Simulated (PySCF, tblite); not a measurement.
# C5H10O: changes of charge, part 2 of 3

tblite 0.8.0 and PySCF 2.14.0. Atoms count from 0. Earlier steps stand in the parts before.

## (11) Harmonic vibrations (C₅H₁₀O+ (doublet), CCC(=[O+])CC): PBE0-D3(BJ)/ma-def2-SVP

What the job is given:

```
{"job": {"xc": "PBE0", "basis": "ma-def2-SVP", "d3": "d3bj", "grid": 2, "kind": "hessian"}, "charge": 1, "multiplicity": 2}
C      2.582622    -0.269212     0.159266
C      1.195646    -0.314913    -0.428261
C      0.039627    -0.041180     0.555894
O      0.178969    -0.175260     1.729304
C     -1.305075     0.413345    -0.048225
C     -2.517086     0.220411     0.826111
H      3.294706    -0.480495    -0.653976
H      2.829248     0.723885     0.560483
H      2.729768    -1.022068     0.945075
H      0.915032    -1.321420    -0.799759
H      1.032438     0.393853    -1.256658
H     -1.086313     1.480011    -0.258197
H     -1.362660    -0.102929    -1.020726
H     -3.392110     0.585929     0.265947
H     -2.451685     0.788416     1.763698
H     -2.695775    -0.838988     1.057858
```

What it wrote:

```text
coarse grid: 12720 points
cycle   1  E = -270.7835010872  dE =  8.316e-01  |g| = 4.790e-01  |ddm| = 2.977e+00
cycle   2  E = -270.3906239958  dE =  3.929e-01  |g| = 1.116e+00  |ddm| = 1.492e+00
cycle   3  E = -270.8857742056  dE = -4.952e-01  |g| = 1.234e-01  |ddm| = 9.962e-01
cycle   4  E = -270.8928000085  dE = -7.026e-03  |g| = 7.402e-02  |ddm| = 2.212e-01
cycle   5  E = -270.8953736003  dE = -2.574e-03  |g| = 1.930e-02  |ddm| = 8.338e-02
cycle   6  E = -270.8956688785  dE = -2.953e-04  |g| = 7.869e-03  |ddm| = 3.980e-02
cycle   7  E = -270.8957342055  dE = -6.533e-05  |g| = 1.673e-03  |ddm| = 2.599e-02
cycle   8  E = -270.8957370086  dE = -2.803e-06  |g| = 5.812e-04  |ddm| = 3.836e-03
final grid: 120968 points
cycle   9  E = -270.9419564259  dE = -2.069e-05  |g| = 7.652e-03  |ddm| = 3.744e-02
cycle  10  E = -270.9418737125  dE =  8.271e-05  |g| = 1.628e-02  |ddm| = 2.000e-02
cycle  11  E = -270.9419828156  dE = -1.091e-04  |g| = 1.808e-03  |ddm| = 1.400e-02
cycle  12  E = -270.9419844399  dE = -1.624e-06  |g| = 3.273e-04  |ddm| = 1.885e-03
cycle  13  E = -270.9419845650  dE = -1.251e-07  |g| = 2.111e-04  |ddm| = 8.086e-04
cycle  14  E = -270.9419846065  dE = -4.151e-08  |g| = 8.079e-05  |ddm| = 5.027e-04
cycle  15  E = -270.9419846140  dE = -7.447e-09  |g| = 1.200e-05  |ddm| = 2.556e-04
cycle  16  E = -270.9419846142  dE = -2.265e-10  |g| = 5.920e-06  |ddm| = 4.860e-05
cycle  17  E = -270.9419846142  dE = -3.934e-11  |g| = 2.161e-06  |ddm| = 1.326e-05
converged SCF energy = -270.9419846142

mode    cm-1
  1      40.7
  2      97.3
  3     187.4
  4     231.2
  5     254.8
  6     286.1
  7     356.2
  8     431.3
  9     513.2
 10     642.7
 11     719.7
 12     775.8
 13     804.6
 14     958.5
 15     967.3
 16    1004.4
 17    1062.9
 18    1082.4
 19    1107.9
 20    1224.7
 21    1226.7
 22    1262.3
 23    1278.2
 24    1379.3
 25    1384.7
 26    1407.7
 27    1410.4
 28    1433.1
 29    1434.1
 30    1466.8
 31    1467.3
 32    1725.3
 33    3037.1
 34    3041.8
 35    3069.7
 36    3070.2
 37    3124.9
 38    3131.0
 39    3165.2
 40    3165.8
 41    3193.5
 42    3193.7
ZPE 363.773  H(298)-E 387.273  G(298)-E 281.305 kJ/mol  S 355.42 J/(mol K)
```

It took 19 min on 1 thread of Arm Neoverse V1, shared host; peak memory 2.5 GiB.

Zero-point energy 363.77 kJ/mol (xTB gave 353.91).

## (12) Single point (C5H10O): wB97X-D3(BJ)/ma-def2-TZVP

Geometry: PBE0-D3(BJ)/ma-def2-SVP, that of another charge or spin state.

Settings changed since step 11:

```diff
@@ -1,2 +1,2 @@
-{"job": {"xc": "PBE0", "basis": "ma-def2-SVP", "d3": "d3bj", "grid": 2, "kind": "hessian"}, "charge": 1, "multiplicity": 2}
+{"job": {"kind": "sp", "xc": "wB97X", "basis": "ma-def2-TZVP", "d3": "d3bj", "grid": 2}, "charge": 0, "multiplicity": 1}
 C      2.582622    -0.269212     0.159266
```

What it wrote:

```text
coarse grid: 12720 points
cycle   1  E = -271.8829764179  dE =  8.102e-01  |g| = 8.150e-01  |ddm| = 2.743e+00
cycle   2  E = -271.7772640022  dE =  1.057e-01  |g| = 1.187e+00  |ddm| = 1.458e+00
cycle   3  E = -272.0194964937  dE = -2.422e-01  |g| = 4.533e-02  |ddm| = 8.144e-01
cycle   4  E = -272.0201185619  dE = -6.221e-04  |g| = 2.440e-02  |ddm| = 7.945e-02
cycle   5  E = -272.0202794120  dE = -1.609e-04  |g| = 6.208e-03  |ddm| = 3.357e-02
cycle   6  E = -272.0202951301  dE = -1.572e-05  |g| = 1.768e-03  |ddm| = 1.234e-02
cycle   7  E = -272.0202969127  dE = -1.783e-06  |g| = 6.212e-04  |ddm| = 6.238e-03
final grid: 120968 points
cycle   8  E = -272.0071109641  dE = -5.421e-05  |g| = 5.186e-03  |ddm| = 6.949e-02
cycle   9  E = -272.0071096115  dE =  1.353e-06  |g| = 6.132e-03  |ddm| = 9.169e-03
cycle  10  E = -272.0071158536  dE = -6.242e-06  |g| = 5.881e-04  |ddm| = 3.608e-03
cycle  11  E = -272.0071159131  dE = -5.948e-08  |g| = 2.300e-04  |ddm| = 8.174e-04
cycle  12  E = -272.0071159264  dE = -1.329e-08  |g| = 2.169e-05  |ddm| = 2.872e-04
cycle  13  E = -272.0071159267  dE = -2.813e-10  |g| = 9.307e-06  |ddm| = 7.903e-05
converged SCF energy = -272.0071159267
```

It took 17 s on 1 thread of Arm Neoverse V1, shared host; peak memory 1.1 GiB.

## (13) Single point (C₅H₁₀O+ (doublet), CCC(=[O+])CC): wB97X-D3(BJ)/ma-def2-TZVP

Geometry: PBE0-D3(BJ)/ma-def2-SVP.

Settings changed since step 12:

```diff
@@ -1,2 +1,2 @@
-{"job": {"kind": "sp", "xc": "wB97X", "basis": "ma-def2-TZVP", "d3": "d3bj", "grid": 2}, "charge": 0, "multiplicity": 1}
+{"job": {"kind": "sp", "xc": "wB97X", "basis": "ma-def2-TZVP", "d3": "d3bj", "grid": 2}, "charge": 1, "multiplicity": 2}
 C      2.582622    -0.269212     0.159266
```

What it wrote:

```text
final grid: 120968 points
cycle   1  E = -271.6062048077  dE = -1.185e-02  |g| = 4.222e-01  |ddm| = 6.284e-01
cycle   2  E = -271.5625139324  dE =  4.369e-02  |g| = 5.493e-01  |ddm| = 4.938e-01
cycle   3  E = -271.6666243660  dE = -1.041e-01  |g| = 6.437e-02  |ddm| = 2.951e-01
cycle   4  E = -271.6686648120  dE = -2.040e-03  |g| = 1.341e-02  |ddm| = 4.726e-02
cycle   5  E = -271.6690285603  dE = -3.637e-04  |g| = 8.186e-03  |ddm| = 2.480e-02
cycle   6  E = -271.6691886751  dE = -1.601e-04  |g| = 4.373e-03  |ddm| = 1.740e-02
cycle   7  E = -271.6692534851  dE = -6.481e-05  |g| = 1.605e-03  |ddm| = 1.437e-02
cycle   8  E = -271.6692619659  dE = -8.481e-06  |g| = 5.274e-04  |ddm| = 6.083e-03
cycle   9  E = -271.6692625636  dE = -5.977e-07  |g| = 1.508e-04  |ddm| = 1.456e-03
cycle  10  E = -271.6692626285  dE = -6.493e-08  |g| = 5.690e-05  |ddm| = 4.596e-04
cycle  11  E = -271.6692626351  dE = -6.562e-09  |g| = 2.378e-05  |ddm| = 1.188e-04
converged SCF energy = -271.6692626351
```

It took 32 s on 1 thread of Arm Neoverse V1, shared host; peak memory 1.4 GiB.

## (14) Single point (C₅H₁₀O): wB97X-D3(BJ)/ma-def2-TZVP in dichloromethane

Geometry: PBE0-D3(BJ)/ma-def2-SVP.

What the job is given:

```
{"job": {"kind": "sp", "xc": "wB97X", "basis": "ma-def2-TZVP", "d3": "d3bj", "grid": 2, "solvent": "dichloromethane"}, "charge": 0, "multiplicity": 1}
C      2.543781    -0.307391     0.205635
C      1.189026    -0.192338    -0.464242
C      0.032555    -0.032753     0.500552
O      0.173135    -0.171786     1.693994
C     -1.309687     0.309810    -0.111462
C     -2.470456     0.238547     0.860631
H      3.339752    -0.452579    -0.539195
H      2.776423     0.597424     0.786107
H      2.564883    -1.153229     0.907093
H      0.968958    -1.090571    -1.070680
H      1.157369     0.644775    -1.183663
H     -1.210227     1.325628    -0.537070
H     -1.467350    -0.345090    -0.986486
H     -3.412157     0.525541     0.370468
H     -2.306828     0.906372     1.718061
H     -2.587830    -0.778303     1.263084
```

What it wrote:

```text
final grid: 120968 points
cycle   1  E = -272.0196353254  dE = -9.530e-04  |g| = 3.420e-02  |ddm| = 3.491e-01
cycle   2  E = -272.0196103888  dE =  2.494e-05  |g| = 4.123e-02  |ddm| = 1.155e-01
cycle   3  E = -272.0198933352  dE = -2.829e-04  |g| = 3.460e-03  |ddm| = 2.424e-02
cycle   4  E = -272.0199005275  dE = -7.192e-06  |g| = 1.089e-03  |ddm| = 2.608e-02
cycle   5  E = -272.0199011362  dE = -6.087e-07  |g| = 3.663e-04  |ddm| = 5.646e-03
cycle   6  E = -272.0199011860  dE = -4.986e-08  |g| = 8.396e-05  |ddm| = 9.398e-04
cycle   7  E = -272.0199011907  dE = -4.660e-09  |g| = 2.021e-05  |ddm| = 8.070e-04
converged SCF energy = -272.0199011907
```

Run time: 15 s. Hardware: 1 thread of Arm Neoverse V1, shared host; peak memory 1.4 GiB.

## (15) Single point (C5H10O+ (doublet), CCC(=[O+])CC): wB97X-D3(BJ)/ma-def2-TZVP in dichloromethane

Geometry: PBE0-D3(BJ)/ma-def2-SVP.

What the job is given:

```
{"job": {"kind": "sp", "xc": "wB97X", "basis": "ma-def2-TZVP", "d3": "d3bj", "grid": 2, "solvent": "dichloromethane"}, "charge": 1, "multiplicity": 2}
C      2.582622    -0.269212     0.159266
C      1.195646    -0.314913    -0.428261
C      0.039627    -0.041180     0.555894
O      0.178969    -0.175260     1.729304
C     -1.305075     0.413345    -0.048225
C     -2.517086     0.220411     0.826111
H      3.294706    -0.480495    -0.653976
H      2.829248     0.723885     0.560483
H      2.729768    -1.022068     0.945075
H      0.915032    -1.321420    -0.799759
H      1.032438     0.393853    -1.256658
H     -1.086313     1.480011    -0.258197
H     -1.362660    -0.102929    -1.020726
H     -3.392110     0.585929     0.265947
H     -2.451685     0.788416     1.763698
H     -2.695775    -0.838988     1.057858
```

What it wrote:

```text
final grid: 120968 points
cycle   1  E = -271.7507059510  dE = -1.049e-03  |g| = 2.098e-02  |ddm| = 2.002e-01
cycle   2  E = -271.7506802785  dE =  2.567e-05  |g| = 2.624e-02  |ddm| = 5.526e-02
cycle   3  E = -271.7509240721  dE = -2.438e-04  |g| = 2.439e-03  |ddm| = 1.318e-02
cycle   4  E = -271.7509286169  dE = -4.545e-06  |g| = 9.636e-04  |ddm| = 8.602e-03
cycle   5  E = -271.7509295208  dE = -9.039e-07  |g| = 1.719e-04  |ddm| = 3.855e-03
cycle   6  E = -271.7509295869  dE = -6.612e-08  |g| = 9.774e-05  |ddm| = 4.947e-04
cycle   7  E = -271.7509296104  dE = -2.353e-08  |g| = 5.562e-05  |ddm| = 2.414e-04
cycle   8  E = -271.7509296234  dE = -1.299e-08  |g| = 2.451e-05  |ddm| = 1.898e-04
cycle   9  E = -271.7509296264  dE = -2.922e-09  |g| = 8.314e-06  |ddm| = 1.088e-04
converged SCF energy = -271.7509296264
```

Wall time 28 s (1 thread of Arm Neoverse V1, shared host); peak memory 1.4 GiB.

## (16) Single point (C5H10O− (doublet)): wB97X-D3(BJ)/ma-def2-TZVP

Geometry: PBE0-D3(BJ)/ma-def2-SVP, that of another charge or spin state.

What the job is given:

```
{"job": {"kind": "sp", "xc": "wB97X", "basis": "ma-def2-TZVP", "d3": "d3bj", "grid": 2}, "charge": -1, "multiplicity": 2}
C      2.543781    -0.307391     0.205635
C      1.189026    -0.192338    -0.464242
C      0.032555    -0.032753     0.500552
O      0.173135    -0.171786     1.693994
C     -1.309687     0.309810    -0.111462
C     -2.470456     0.238547     0.860631
H      3.339752    -0.452579    -0.539195
H      2.776423     0.597424     0.786107
H      2.564883    -1.153229     0.907093
H      0.968958    -1.090571    -1.070680
H      1.157369     0.644775    -1.183663
H     -1.210227     1.325628    -0.537070
H     -1.467350    -0.345090    -0.986486
H     -3.412157     0.525541     0.370468
H     -2.306828     0.906372     1.718061
H     -2.587830    -0.778303     1.263084
```

What it wrote:

```text
final grid: 120968 points
cycle   1  E = -271.9786695282  dE = -2.238e-03  |g| = 3.519e-02  |ddm| = 2.791e+02
cycle   2  E = -271.9787960932  dE = -1.266e-04  |g| = 4.480e-02  |ddm| = 1.092e+02
cycle   3  E = -271.9795963749  dE = -8.003e-04  |g| = 5.929e-03  |ddm| = 8.782e+01
cycle   4  E = -271.9797153187  dE = -1.189e-04  |g| = 3.400e-03  |ddm| = 1.109e+02
cycle   5  E = -271.9798806071  dE = -1.653e-04  |g| = 2.484e-03  |ddm| = 2.035e+02
cycle   6  E = -271.9800292066  dE = -1.486e-04  |g| = 1.088e-03  |ddm| = 3.127e+02
cycle   7  E = -271.9800644872  dE = -3.528e-05  |g| = 3.211e-04  |ddm| = 2.234e+02
cycle   8  E = -271.9800662852  dE = -1.798e-06  |g| = 1.314e-04  |ddm| = 6.476e+01
cycle   9  E = -271.9800663871  dE = -1.019e-07  |g| = 5.756e-05  |ddm| = 1.663e+01
cycle  10  E = -271.9800664108  dE = -2.370e-08  |g| = 2.206e-05  |ddm| = 8.241e+00
cycle  11  E = -271.9800664155  dE = -4.695e-09  |g| = 8.348e-06  |ddm| = 2.530e+00
converged SCF energy = -271.9800664155
```

Wall time 32 s (1 thread of Arm Neoverse V1, shared host); peak memory 1.4 GiB.

## (17) Geometry optimisation with GFN2-xTB

This step treats C5H10O− (doublet), labelled `CC[C]([O-])CC` (the label fixes atoms and charge, not where charge and spin sit).

What the job is given:

```
{"job": {"kind": "relax", "xc": "GFN2-xTB", "basis": "xTB"}, "charge": -1, "multiplicity": 2}
C      2.560000    -0.313500     0.200400
C      1.178300    -0.183700    -0.487300
C      0.050000    -0.040400     0.503700
O      0.170600    -0.157200     1.673400
C     -1.312900     0.306000    -0.100100
C     -2.481500     0.236800     0.851900
H      3.340200    -0.446800    -0.550200
H      2.787900     0.606400     0.791100
H      2.573900    -1.160100     0.905900
H      0.959600    -1.093200    -1.065400
H      1.150500     0.640800    -1.190500
H     -1.218700     1.318900    -0.537200
H     -1.478500    -0.342700    -0.969900
H     -3.404700     0.523600     0.361600
H     -2.314300     0.923300     1.718600
H     -2.594200    -0.776400     1.284100
```

What it wrote:

```text
step      E/eV     max force
  0    -542.68920   11.007
  1    -542.79941    7.725
  2    -543.30782    3.578
  3    -543.41209    2.077
  4    -543.44592    0.517
  5    -543.46289    0.378
  6    -543.47522    0.212
  7    -543.47780    0.145
  8    -543.48122    0.175
  9    -543.48267    0.156
 10    -543.48356    0.070
 11    -543.48407    0.058
 12    -543.48464    0.090
 13    -543.48510    0.080
 14    -543.48546    0.051
 15    -543.48576    0.050
 16    -543.48611    0.068
 17    -543.48648    0.069
 18    -543.48681    0.039
 19    -543.48707    0.034
 20    -543.48729    0.049
 21    -543.48751    0.056
 22    -543.48784    0.069
 23    -543.48845    0.086
 24    -543.48979    0.147
 25    -543.49139    0.281
 26    -543.49443    0.160
 27    -543.49981    0.184
 28    -543.50079    0.428
 29    -543.50460    0.180
 30    -543.50839    0.306
 31    -543.51160    0.262
 32    -543.51334    0.196
 33    -543.51396    0.086
 34    -543.51451    0.063
 35    -543.51493    0.103
 36    -543.51540    0.113
 37    -543.51598    0.095
 38    -543.51670    0.054
 39    -543.51756    0.095
 40    -543.51874    0.211
 41    -543.52050    0.295
 42    -543.52287    0.316
 43    -543.52540    0.201
 44    -543.52750    0.118
 45    -543.52866    0.224
 46    -543.52971    0.151
 47    -543.53085    0.127
 48    -543.53432    0.076
 49    -543.53535    0.085
 50    -543.53662    0.091
 51    -543.53759    0.086
 52    -543.53900    0.136
 53    -543.54023    0.085
 54    -543.54109    0.095
 55    -543.54167    0.056
 56    -543.54217    0.057
 57    -543.54298    0.068
 58    -543.54394    0.074
 59    -543.54506    0.076
 60    -543.54607    0.065
 61    -543.54685    0.063
 62    -543.54741    0.065
 63    -543.54798    0.054
 64    -543.54861    0.073
 65    -543.54919    0.058
 66    -543.54966    0.061
 67    -543.55015    0.064
 68    -543.55085    0.075
 69    -543.55197    0.080
 70    -543.55350    0.085
 71    -543.55512    0.097
 72    -543.55618    0.075
 73    -543.55693    0.057
 74    -543.55729    0.051
 75    -543.55759    0.037
 76    -543.55779    0.035
 77    -543.55796    0.036
 78    -543.55810    0.032
 79    -543.55826    0.036
 80    -543.55844    0.033
 81    -543.55866    0.039
 82    -543.55888    0.046
 83    -543.55909    0.047
 84    -543.55933    0.047
 85    -543.55971    0.056
 86    -543.56042    0.080
 87    -543.56154    0.094
 88    -543.56262    0.089
 89    -543.56348    0.080
 90    -543.56426    0.076
 91    -543.56496    0.079
 92    -543.56549    0.072
 93    -543.56598    0.064
 94    -543.56634    0.045
 95    -543.56658    0.071
 96    -543.56691    0.039
 97    -543.56713    0.031
 98    -543.56728    0.018
 99    -543.56731    0.017
100    -543.56736    0.012
101    -543.56738    0.011
102    -543.56739    0.009
```

Along the way: (not every step is listed)

```csv
step,energy from step 0 (eV),largest force (eV/Å)
0,0.0000,11.0070
1,-0.1102,7.7245
2,-0.6186,3.5778
3,-0.7229,2.0772
4,-0.7567,0.5169
5,-0.7737,0.3777
6,-0.7860,0.2122
7,-0.7886,0.1448
8,-0.7920,0.1752
16,-0.7969,0.0684
24,-0.8006,0.1469
32,-0.8241,0.1965
40,-0.8295,0.2115
48,-0.8451,0.0763
56,-0.8530,0.0571
64,-0.8594,0.0726
72,-0.8670,0.0751
80,-0.8692,0.0330
88,-0.8734,0.0891
96,-0.8777,0.0391
97,-0.8779,0.0311
98,-0.8781,0.0177
99,-0.8781,0.0165
100,-0.8782,0.0122
101,-0.8782,0.0114
102,-0.8782,0.0094
```

Distances of close pairs at the start and the end, largest changes first:

```csv
bond,before (Å),after (Å),change (Å)
C2–O3,1.182,1.313,+0.132
C5–H14,1.118,1.088,-0.031
C1–H10,1.084,1.114,+0.030
C0–H7,1.117,1.088,-0.028
C0–C1,1.549,1.525,-0.024
C1–C2,1.509,1.531,+0.022
C5–H15,1.107,1.090,-0.018
C4–C5,1.509,1.526,+0.017
```

The end geometry stands in the next job.

## (18) Infrared spectrum with GFN2-xTB

What the job is given:

```
{"job": {"kind": "ir", "xc": "GFN2-xTB", "basis": "xTB"}, "charge": -1, "multiplicity": 2}
C      2.473356    -0.480308     0.224438
C      1.178695    -0.112705    -0.492201
C      0.057010     0.135886     0.519161
O      0.315332     0.823385     1.608144
C     -1.310617     0.283055    -0.148106
C     -2.428894     0.131615     0.878810
H      3.347030    -0.417718    -0.431628
H      2.591785     0.210430     1.057065
H      2.411400    -1.490145     0.629462
H      0.884785    -0.916034    -1.185595
H      1.375872     0.784220    -1.123376
H     -1.431935     1.275315    -0.640266
H     -1.420189    -0.471804    -0.941101
H     -3.408870     0.393286     0.467357
H     -2.202229     0.785684     1.717735
H     -2.466382    -0.892215     1.250106
```

What it wrote:

```text
mode    cm-1     km/mol
  1      46.3      6.95
  2      73.7      0.64
  3     159.4      4.48
  4     173.7      4.75
  5     194.7      1.39
  6     280.7     18.59
  7     330.6      4.54
  8     398.1      0.41
  9     529.2      3.38
 10     764.4      2.87
 11     799.7      0.33
 12     820.2      6.93
 13     943.8     20.23
 14    1009.6     17.11
 15    1034.6      5.19
 16    1049.4      5.10
 17    1069.9     11.80
 18    1099.6      9.12
 19    1104.0     45.47
 20    1235.1     15.70
 21    1246.8      9.80
 22    1280.7     14.67
 23    1308.1      0.21
 24    1374.1     11.27
 25    1381.4      0.16
 26    1422.4    123.91
 27    1487.8      2.98
 28    1494.0     25.20
 29    1497.1      6.32
 30    1499.3     19.95
 31    1514.4      2.22
 32    1515.9      4.83
 33    2588.3     88.52
 34    2613.3    433.55
 35    2833.0     44.36
 36    2854.1    277.29
 37    2923.2    252.27
 38    2927.4    114.60
 39    2996.0     18.22
 40    2997.6    148.71
 41    3018.4     20.55
 42    3027.7     27.80
ZPE 352.404  H(298)-E 376.332  G(298)-E 267.133 kJ/mol  S 366.26 J/(mol K)
```

Hardware: 1 thread of Arm Neoverse V1, shared host.

Which atoms move in the most intense modes:

```csv
cm⁻¹,km/mol,atoms
1104,45.5,"C2 22 %, C1 21 %, C0 13 %"
1422,123.9,"C2 49 %, O3 25 %"
2588,88.5,"H10 55 %, H11 38 %"
2613,433.6,"H11 55 %, H10 37 %"
2854,277.3,"H12 77 %, H9 15 %"
2923,252.3,H13 83 %
2927,114.6,H6 83 %
2998,148.7,"H15 71 %, H8 20 %"
```

## (19) Relaxing the molecule at PBE0-D3(BJ)/ma-def2-SVP

This step treats C5H10O− (doublet), labelled `CC[C]([O-])CC` (the label fixes atoms and charge, not where charge and spin sit).

Settings changed since step 18:

```diff
@@ -1,2 +1,2 @@
-{"job": {"kind": "ir", "xc": "GFN2-xTB", "basis": "xTB"}, "charge": -1, "multiplicity": 2}
+{"job": {"xc": "PBE0", "basis": "ma-def2-SVP", "d3": "d3bj", "grid": 1, "kind": "geom"}, "charge": -1, "multiplicity": 2}
 C      2.473356    -0.480308     0.224438
```

What it wrote:

```text
step   0  E = -271.24724316  max force = 0.030330
step   1  E = -271.24994520  max force = 0.013618
step   2  E = -271.25075295  max force = 0.006672
step   3  E = -271.25011017  max force = 0.007456
step   4  E = -271.25114243  max force = 0.004186
step   5  E = -271.25128952  max force = 0.002036
step   6  E = -271.25138842  max force = 0.001003
step   7  E = -271.25149201  max force = 0.001304
step   8  E = -271.25154149  max force = 0.001134
step   9  E = -271.25154955  max force = 0.000443
optimisation converged
```

It took 2.3 min on 1 thread of Arm Neoverse V1, shared host; peak memory 0.62 GiB.

Relaxation path: (the energy doesn't fall at every step)

```csv
step,energy from step 0 (eV),largest force component (eV/Å)
0,0.0000,1.5596
1,-0.0735,0.7003
2,-0.0955,0.3431
3,-0.0780,0.3834
4,-0.1061,0.2153
5,-0.1101,0.1047
6,-0.1128,0.0516
7,-0.1156,0.0671
8,-0.1170,0.0583
9,-0.1172,0.0228
```

Distances of close pairs at the start and the end, largest changes first:

```csv
bond,before (Å),after (Å),change (Å)
C2–O3,1.313,1.271,-0.042
C1–C2,1.531,1.509,-0.022
C2–C4,1.529,1.509,-0.020
C4–H11,1.114,1.130,+0.016
C1–H10,1.114,1.129,+0.015
C5–H15,1.090,1.104,+0.014
C0–H8,1.090,1.104,+0.014
C5–H14,1.088,1.101,+0.013
```

The final coordinates are the input of the step that follows.

```csv
at the end point,value
point group (found at 0.08 Å tolerance),Cs
"rotational constants (GHz, main isotopes)","8.024, 1.953, 1.703"
⟨S²⟩,0.753
```

[end of part 2 of 3]
